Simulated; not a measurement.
## fcc Ca: surface energy of the (111) face by level of theory

No measured value is used here.

```
level (code)     value (J/m²)
---------------  ------------
LDA              [?]
PBE             0.47
PBEsol          0.52
```

Q: Some entries are withheld; supply them.

A: 
- LDA, value (J/m²): 0.56

Computed faces are unreconstructed. Each level is taken at its own relaxed cell. The program's density-functional and Hartree–Fock values are scalar-relativistic unless marked +SOC, with PAW data made under PBE.
